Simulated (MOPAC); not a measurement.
# NO+ (nitrosonium) at RM1

What is the adiabatic ionisation energy of NO+ (nitrosonium) at RM1? 

Program for the calculation: MOPAC 23.2.5.

3 further runs of the same task are left out: 3 set aside as unsound or not needed.

## 1. Starting point

NO+ has 2 atoms, charge +1, and is taken as a singlet. As SMILES, `N#[O+]`. All atoms were displaced at random from a relaxed shape. The run starts from this shape.

Bond lengths: N1–O2 1.078 Å.

## 2. A structure relaxation at RM1

mol.mop

```
RM1 CHARGE=1 CYCLES=300 EF DISP PRECISE GNORM=0.05 GRADIENTS AUX(PRECISION=6) THREADS=1
optimise of NO

N     -0.003626 1     0.017196 1    -0.002011 1
O      0.005070 1    -0.008937 1     1.075592 1
```

The run is started by

```bash
mopac mol.mop
```

mol.out:

```text
MOPAC v23.2.5
RM1 CALCULATION RESULTS

 *  RM1        - The RM1 Hamiltonian to be used
 *
 *
 *
 *                 CHARGE ON SYSTEM = +1
 *
 *
 *
 *  PRECISE    - TIGHTER CRITERIA TO BE USED
 *  EF         - USE EF ROUTINE FOR MINIMUM SEARCH
 *  THREADS=1  - MULTI-THREADING NOT USED
 *  CYCLES=    - DO A MAXIMUM OF 300 STEPS
 *  GNORM      - EXIT WHEN GRADIENT NORM DROPS BELOW 0.050
 *  AUX        - OUTPUT AUXILIARY INFORMATION
 *  GRADIENTS  - ALL GRADIENTS TO BE PRINTED
 *  DISP       - PRINT DISPERSION AND HYDROGEN BOND ENERGIES
RM1 CHARGE=1 CYCLES=300 EF DISP PRECISE GNORM=0.05 GRADIENTS AUX(PRECISION=6) THREADS=1
 optimise of NO

   ATOM   CHEMICAL          X               Y               Z
  NUMBER   SYMBOL      (ANGSTROMS)     (ANGSTROMS)     (ANGSTROMS)

     1       N         -0.00362600  *   0.01719600  *  -0.00201100  *
     2       O          0.00507000  *  -0.00893700  *   1.07559200  *

          CARTESIAN COORDINATES

    NO.       ATOM           X           Y           Z

     1         N         -0.0036      0.0172     -0.0020
     2         O          0.0051     -0.0089      1.0756

           Empirical Formula: N O  =     2 atoms

      MOLECULAR POINT GROUP   :   C*v

      RHF CALCULATION, NO. OF DOUBLY OCCUPIED LEVELS = 5

          Geometry optimization using EF

          DIAGONAL MATRIX USED AS START HESSIAN

 CYCLE:     1 TIME:   0.008 TIME LEFT:  2.00D  GRAD.:    25.528 HEAT:  245.8594
 CYCLE:     2 TIME:   0.000 TIME LEFT:  2.00D  GRAD.:     5.678 HEAT:  245.8196
 CYCLE:     3 TIME:   0.000 TIME LEFT:  2.00D  GRAD.:     0.050 HEAT:  245.8176

     GRADIENT =  0.04964 IS LESS THAN CUTOFF =  0.05000

 -------------------------------------------------------------------------------
 RM1 CHARGE=1 CYCLES=300 EF DISP PRECISE GNORM=0.05 GRADIENTS AUX(PRECISION=6) THREADS=1
 optimise of NO

     GEOMETRY OPTIMISED USING EIGENVECTOR FOLLOWING (EF).
     SCF FIELD WAS ACHIEVED

                              RM1 CALCULATION

          FINAL HEAT OF FORMATION =        245.81755 KCAL/MOL =    1028.50065 KJ/MOL

          TOTAL ENERGY            =     -11851.99635 KCAL/MOL = ELECTRONIC ENERGY + CORE-CORE REPULSION
          ENERGY OF ATOMS         =      12097.81390 KCAL/MOL
                              SUM =        245.81755 KCAL/MOL
          DISPERSION ENERGY       =          0.00000 KCAL/MOL
                              SUM =        245.81755 KCAL/MOL = FINAL HEAT OF FORMATION

          TOTAL ENERGY            =       -513.95120 EV
          ELECTRONIC ENERGY       =       -821.72094 EV
          CORE-CORE REPULSION     =        307.76974 EV
          COSMO AREA              =         51.54 SQUARE ANGSTROMS
          COSMO VOLUME            =         33.84 CUBIC ANGSTROMS

          GRADIENT NORM           =          0.04964          =       0.03510 PER ATOM
          IONIZATION POTENTIAL    =         25.113731 EV
          HOMO LUMO ENERGIES (EV) =        -25.114 -9.768
          NO. OF FILLED LEVELS    =          5
          MOLECULAR WEIGHT        =         30.0061         POINT GROUP:  C*v

          MOLECULAR DIMENSIONS (Angstroms)

            Atom       Atom       Distance
            O     2    N     1     1.07334
            O     2    N     1     0.00000
            O     2    N     1     0.00000

          SCF CALCULATIONS        =          9

          WALL-CLOCK TIME         =      0.016 SECONDS
          COMPUTATION TIME        =      0.007 SECONDS

       FINAL  POINT  AND  DERIVATIVES

   PARAMETER     ATOM    TYPE            VALUE        GRADIENT
      1          1  N    CARTESIAN X    -0.003610     -0.000271  KCAL/ANGSTROM
      2          1  N    CARTESIAN Y     0.017143      0.000853  KCAL/ANGSTROM
      3          1  N    CARTESIAN Z     0.000295     -0.035088  KCAL/ANGSTROM
      4          2  O    CARTESIAN X     0.005054      0.000271  KCAL/ANGSTROM
      5          2  O    CARTESIAN Y    -0.008884     -0.000853  KCAL/ANGSTROM
      6          2  O    CARTESIAN Z     1.073286      0.035088  KCAL/ANGSTROM

   ATOM   CHEMICAL          X               Y               Z
  NUMBER   SYMBOL      (ANGSTROMS)     (ANGSTROMS)     (ANGSTROMS)

     1       N         -0.00360974  *   0.01714331  *   0.00029496  *
     2       O          0.00505374  *  -0.00888431  *   1.07328604  *

                             CARTESIAN COORDINATES

   1    N       -0.003609737     0.017143315     0.000294964
   2    O        0.005053737    -0.008884315     1.073286036

           Empirical Formula: N O  =     2 atoms

      MOLECULAR POINT GROUP   :   C*v

                  EIGENVALUES
 -56.66925 -35.50431 -28.76235 -28.76235 -25.11373  -9.76764  -9.76764  -5.40324

              NET ATOMIC CHARGES AND DIPOLE CONTRIBUTIONS

  ATOM NO.   TYPE          CHARGE      No. of ELECS.   s-Pop       p-Pop
    1          N           0.526623        4.4734     1.89803     2.57535
    2          O           0.473377        5.5266     1.88132     3.64531
 DIPOLE           X         Y         Z       TOTAL
 POINT-CHG.    -0.002     0.007    -0.308     0.308
 HYBRID         0.002    -0.007     0.272     0.272
 SUM           -0.000     0.001    -0.036     0.036

          ATOMIC ORBITAL ELECTRON POPULATIONS

     Atom    s        px        py        pz
    1  N   1.89803   0.77443   0.77456   1.02636
    2  O   1.88132   1.22559   1.22557   1.19415

 *                    *
 * JOB ENDED NORMALLY *
 *                    *

 TOTAL JOB TIME:             0.02 SECONDS

 == MOPAC DONE ==
```

Run time: 0.04 s. Hardware: 1 thread of AMD EPYC 9R45 (Zen 5), shared host.

Steps, from the record of the run:

```tsv
step	energy from the first frame kept (eV)	largest force (eV/Å)
0	0.0000	0.7828
1	-0.0017	0.1741
2	-0.0018	0.0015
```

After the run. Bond lengths: N1–O2 1.073 Å.

## 3. Doublet [NO]2+: a geometry optimisation at RM1

no.mop

```
RM1 GNORM=0.05 DISP DOUBLET CHARGE=2 CYCLES=300 AUX(PRECISION=9) THREADS=1
NO, RM1

N -0.003610 1 0.017143 1 0.000295 1
O 0.005054 1 -0.008884 1 1.073286 1
```

The run is started by

```bash
mopac no.mop
```

no.out:

```text
MOPAC v23.2.5
RM1 CALCULATION RESULTS

 *  RM1        - The RM1 Hamiltonian to be used
 *  DOUBLET    - SPIN STATE DEFINED AS A DOUBLET
 *
 *
 *
 *                 CHARGE ON SYSTEM = +2
 *
 *
 *
 *  THREADS=1  - MULTI-THREADING NOT USED
 *  CYCLES=    - DO A MAXIMUM OF 300 STEPS
 *  GNORM      - EXIT WHEN GRADIENT NORM DROPS BELOW 0.050
 *  AUX        - OUTPUT AUXILIARY INFORMATION
 *  DISP       - PRINT DISPERSION AND HYDROGEN BOND ENERGIES
RM1 GNORM=0.05 DISP DOUBLET CHARGE=2 CYCLES=300 AUX(PRECISION=9) THREADS=1
 NO, RM1

   ATOM   CHEMICAL          X               Y               Z
  NUMBER   SYMBOL      (ANGSTROMS)     (ANGSTROMS)     (ANGSTROMS)

     1       N         -0.00361000  *   0.01714300  *   0.00029500  *
     2       O          0.00505400  *  -0.00888400  *   1.07328600  *

          CARTESIAN COORDINATES

    NO.       ATOM           X           Y           Z

     1         N         -0.0036      0.0171      0.0003
     2         O          0.0051     -0.0089      1.0733

           Empirical Formula: N O  =     2 atoms

      MOLECULAR POINT GROUP   :   C*v

 DOUBLET STATE CALCULATION

          UHF CALCULATION, NO. OF ALPHA ELECTRONS =    5
                           NO. OF BETA  ELECTRONS =    4

          Geometry optimization using EF

          DIAGONAL MATRIX USED AS START HESSIAN

 CYCLE:     1 TIME:   0.008 TIME LEFT:  2.00D  GRAD.:   180.746 HEAT:  816.7210
 CYCLE:     2 TIME:   0.000 TIME LEFT:  2.00D  GRAD.:   195.059 HEAT:  816.4080
 CYCLE:     3 TIME:   0.000 TIME LEFT:  2.00D  GRAD.:    22.156 HEAT:  814.2412
 CYCLE:     4 TIME:   0.000 TIME LEFT:  2.00D  GRAD.:     0.993 HEAT:  814.2064
 CYCLE:     5 TIME:   0.000 TIME LEFT:  2.00D  GRAD.:     0.586 HEAT:  814.2061
 CYCLE:     6 TIME:   0.008 TIME LEFT:  2.00D  GRAD.:     0.204 HEAT:  814.2061
 CYCLE:     7 TIME:   0.000 TIME LEFT:  2.00D  GRAD.:     0.084 HEAT:  814.2061
 CYCLE:     8 TIME:   0.000 TIME LEFT:  2.00D  GRAD.:     0.008 HEAT:  814.2061

     GRADIENT =  0.00797 IS LESS THAN CUTOFF =  0.05000

 -------------------------------------------------------------------------------
 RM1 GNORM=0.05 DISP DOUBLET CHARGE=2 CYCLES=300 AUX(PRECISION=9) THREADS=1
 NO, RM1

     GEOMETRY OPTIMISED USING EIGENVECTOR FOLLOWING (EF).
     SCF FIELD WAS ACHIEVED

                              RM1 CALCULATION

          FINAL HEAT OF FORMATION =        814.20606 KCAL/MOL =    3406.63817 KJ/MOL

          TOTAL ENERGY            =     -11283.60784 KCAL/MOL = ELECTRONIC ENERGY + CORE-CORE REPULSION
          ENERGY OF ATOMS         =      12097.81390 KCAL/MOL
                              SUM =        814.20606 KCAL/MOL
          DISPERSION ENERGY       =          0.00000 KCAL/MOL
                              SUM =        814.20606 KCAL/MOL = FINAL HEAT OF FORMATION

          TOTAL ENERGY            =       -489.30355 EV
          ELECTRONIC ENERGY       =       -804.87707 EV
          CORE-CORE REPULSION     =        315.57353 EV
          COSMO AREA              =         51.18 SQUARE ANGSTROMS
          COSMO VOLUME            =         33.51 CUBIC ANGSTROMS

          GRADIENT NORM           =          0.00797          =       0.00563 PER ATOM
          IONIZATION POTENTIAL    =         37.854404 EV
          ALPHA SOMO LUMO (EV)    =        -37.854-19.719
          BETA  SOMO LUMO (EV)    =        -38.820-24.177
          NO. OF ALPHA ELECTRONS  =          5
          NO. OF BETA  ELECTRONS  =          4
          MOLECULAR WEIGHT        =         30.0061         POINT GROUP:  C*v

          MOLECULAR DIMENSIONS (Angstroms)

            Atom       Atom       Distance
            O     2    N     1     1.03552
            O     2    N     1     0.00000
            N     1    O     2     0.00000

          SCF CALCULATIONS        =         11

          WALL-CLOCK TIME         =      0.016 SECONDS
          COMPUTATION TIME        =      0.008 SECONDS

   ATOM   CHEMICAL          X               Y               Z
  NUMBER   SYMBOL      (ANGSTROMS)     (ANGSTROMS)     (ANGSTROMS)

     1       N         -0.00349916  *   0.01677498  *   0.01920422  *
     2       O          0.00494316  *  -0.00851598  *   1.05437678  *

                             CARTESIAN COORDINATES

   1    N       -0.003499159     0.016774983     0.019204225
   2    O        0.004943159    -0.008515983     1.054376775

           Empirical Formula: N O  =     2 atoms

      MOLECULAR POINT GROUP   :   C*v

          ALPHA EIGENVALUES
 -67.80235 -47.26909 -39.57068 -39.57068 -37.85440 -19.71884 -19.71884 -14.92813

           BETA EIGENVALUES
 -67.57461 -43.30896 -38.82004 -38.82004 -24.17650 -18.47427 -18.47427 -14.08739

              NET ATOMIC CHARGES AND DIPOLE CONTRIBUTIONS

  ATOM NO.   TYPE          CHARGE      No. of ELECS.   s-Pop       p-Pop
    1          N           1.070828        3.9292     1.52722     2.40195
    2          O           0.929172        5.0708     1.85039     3.22044
 DIPOLE           X         Y         Z       TOTAL
 POINT-CHG.    -0.006     0.017    -0.682     0.683
 HYBRID        -0.005     0.015    -0.600     0.600
 SUM           -0.010     0.031    -1.283     1.283

          ATOMIC ORBITAL ELECTRON POPULATIONS

     Atom    s        px        py        pz
    1  N   1.52722   0.83293   0.83288   0.73614
    2  O   1.85039   1.16705   1.16690   0.88649

                    (SZ)    =    0.500000
                    (S**2)  =    0.798950

          ATOMIC ORBITAL SPIN POPULATIONS

    Atom   Total    s     px     py     pz
         Atomic
    1  N  1.0179  0.287  0.143  0.143  0.444
    2  O -0.0179  0.005 -0.143 -0.143  0.263

 *                    *
 * JOB ENDED NORMALLY *
 *                    *

 TOTAL JOB TIME:             0.02 SECONDS

 == MOPAC DONE ==
```

Wall time 0.04 s (1 thread of AMD EPYC 9R45 (Zen 5), shared host).

Steps, from the record of the run:

```tsv
step	energy from the first frame kept (eV)	largest force (eV/Å)
0	0.0000	5.5422
1	-0.0136	5.9811
2	-0.1075	0.6794
3	-0.1090	0.0305
4	-0.1091	0.0180
5	-0.1091	0.0063
6	-0.1091	0.0026
7	-0.1091	0.0002
```

After the run. Bond lengths: N1–O2 1.036 Å.

## 4. Summary of results

Level: RM1.

```
                                                                 quantity           value
                                      run 1, RM1: total energy at the end    -18.88736 Eh
                                                  run 1, RM1: HOMO energy       -25.11 eV
                                                  run 1, RM1: LUMO energy        -9.77 eV
                                                run 1, RM1: HOMO–LUMO gap        15.35 eV
                                                  run 1, RM1: bond length         1.073 Å
                                            run 1, RM1: heat of formation  245.8 kcal/mol
                                  doublet [NO]2+: total energy at the end    -17.98157 Eh
                               doublet [NO]2+: HOMO energy (over α and β)       -37.85 eV
                                              doublet [NO]2+: bond length         1.036 Å
                                        doublet [NO]2+: heat of formation  814.2 kcal/mol
                                                     doublet [NO]2+: ⟨S²⟩           0.799
adiabatic ionisation energy (to the doublet dication, no zero-point term)       24.648 eV
```

The adiabatic ionisation energy (to the doublet dication, no zero-point term) is 24.65 eV (568 kcal/mol). The optimisation (run 1, RM1) took 2 steps and changed the energy by -0.002 eV. The optimisation (doublet [NO]2+) took 7 steps and changed the energy by -0.109 eV.
